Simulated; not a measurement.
# CH3F: rigid scan of one bond length

How does the energy of CH3F change as one bond is stretched? Aim: a rigid scan of one bond length, for CH3F, run from a script. SMILES: CF.

Computed with the Python package of the program. Level of theory: Hartree-Fock/def2-SVP.

### 1 The structure

Bond lengths: C1–F2 1.364 Å, C1–H3 1.091 Å, C1–H4 1.091 Å, C1–H5 1.091 Å. Angles: F2–C1–H3 108.1°, F2–C1–H4 108.1°, F2–C1–H5 108.1°, H3–C1–H4 110.8°, H3–C1–H5 110.8°, H4–C1–H5 110.8°.

The script holds or builds the structure itself.

### 2 The code

The input, scan_ch3f.py:

```python
"""Stretching a bond of CH3F, the rest held rigid."""

import dft as az
from ase import Atoms
import numpy as np

BASIS = "def2-SVP"
XC = "hf"


def main() -> None:
    atoms = Atoms(["C", "F", "H", "H", "H"], positions=[
        [-0.05797, 0.03761, 0.00892],
        [1.0765, -0.69902, -0.16591],
        [-0.91292, -0.63597, -0.0597],
        [-0.09547, 0.79304, -0.77669],
        [-0.01015, 0.50433, 0.99338],
    ])
    mol = az.Crystal.molecule_from_ase(atoms)

    symbols = [site.symbol for site in mol.cartesian_sites]
    start = np.array([site.position_ang for site in mol.cartesian_sites])
    axis = (start[4] - start[0]) / np.linalg.norm(start[4] - start[0])
    moving = [4]
    lengths, energies = [0.96, 1.003, 1.047, 1.091, 1.134, 1.178, 1.221, 1.287], []
    for length in lengths:
        xyz = start.copy()
        xyz[moving] += (length - np.linalg.norm(start[4] - start[0])) * axis
        point = az.Crystal.molecule()
        for symbol, place in zip(symbols, xyz):
            point = point.atom(symbol, place.tolist())
        base = point.calculation().basis(gaussian=BASIS).functional(XC)
        r = base.run(threads=1).report
        energies.append(r["free_energy_ev"])
        print(f"r = {length:6.3f} A  E = {energies[-1]:.5f} eV  <S^2> = {abs(r['mean_field']['state']['spin_squared']):.3f}")

    # quartic fit about the minimum
    fit = np.polynomial.Polynomial.fit(lengths, np.array(energies) - min(energies), 4).convert()
    roots = [r.real for r in fit.deriv().roots() if abs(r.imag) < 1e-9 and fit.deriv(2)(r.real) > 0]
    r_e = min(roots, key=lambda r: abs(r - lengths[int(np.argmin(energies))]))
    print(f"minimum of the fit at {r_e:.4f} A, force constant {fit.deriv(2)(r_e):.2f} eV/A^2")


if __name__ == "__main__":
    main()
```

### 3 Running it

Started as:

```bash
$ python scan_ch3f.py
```

Output:

```text
r =  0.960 A  E = -3780.07451 eV  <S^2> = 0.000
r =  1.003 A  E = -3780.30797 eV  <S^2> = 0.000
r =  1.047 A  E = -3780.43290 eV  <S^2> = 0.000
r =  1.091 A  E = -3780.46719 eV  <S^2> = 0.000
r =  1.134 A  E = -3780.43217 eV  <S^2> = 0.000
r =  1.178 A  E = -3780.34178 eV  <S^2> = 0.000
r =  1.221 A  E = -3780.21220 eV  <S^2> = 0.000
r =  1.287 A  E = -3779.95527 eV  <S^2> = 0.000
minimum of the fit at 1.0883 A, force constant 37.16 eV/A^2
```

It took 1.8 s on 1 thread of Arm Neoverse V1, shared host; peak memory 0.14 GiB.

### 4 What each run gave

One row for each of the 8 runs:

```csv
run,distance (Å),energy from run 4 (eV),SCF cycles,CPU time (s)
1,0.96,0.3927,11,0.13
2,1.00,0.1592,11,0.13
3,1.05,0.0343,11,0.13
4,1.09,0.0000,11,0.13
5,1.13,0.0350,11,0.13
6,1.18,0.1254,11,0.13
7,1.22,0.2550,11,0.13
8,1.29,0.5119,11,0.13
```

### 5 Outcome

```
                        quantity     value
bond length at the fit's minimum  1.0883 Å
                   runs compared         8
                 range of energy  0.512 eV
      lowest point, distance (Å)      1.09
```

In words: The curve has its lowest point inside the range, at 1.09. The ends stand 0.393 and 0.512 eV above it. The distance scanned is the script's pair 0, 4. Reading the output:
- The rest of the molecule is held rigid at a force-field or estimated start geometry, and the basis set is modest; single-reference methods fail as a bond breaks.
- The orbitals are restricted, so S² is zero by construction.
